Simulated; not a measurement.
Wurtzite MgTe, treated with r²SCAN+SOC (PAW).

Settings: plane-wave cutoff 560 eV, 12×12×6 k mesh (along the axes of the cell as run), Fermi–Dirac smearing 0.01 eV, PAW data made under PBE.

Shape and atoms are relaxed at each volume.

The direct gap at Γ against volume; x = 100 ln(V/33.830 Å³). One gap is withheld.

| V (Å³/atom) | x | gap (eV) |
|---|---|---|
| 32.477 | -4.08 | 3.103 |
| 33.154 | -2.02 | 3.001 |
| 33.830 | 0.00 | 2.903 |
| 34.507 | 1.98 | 2.808 |
| 35.184 | 3.92 | ? |

Fit a straight line to the rows shown, give the volume deformation potential and predict the withheld gap.

Means of the 4 rows: x̄ = -1.030, ȳ = 2.9537 eV. Σ(x − x̄)(y − ȳ) = -0.9930 and Σ(x − x̄)² = 20.404, so the slope is -0.0487 eV per unit of x, and dE_g/d ln V = -4.9 eV. At x = 3.92: 2.9537 + (-0.0487) × (3.92 − (-1.030)) = 2.713 eV. The run gives 2.716 eV, 0.003 eV above the line.

The program is an electronic-structure code.
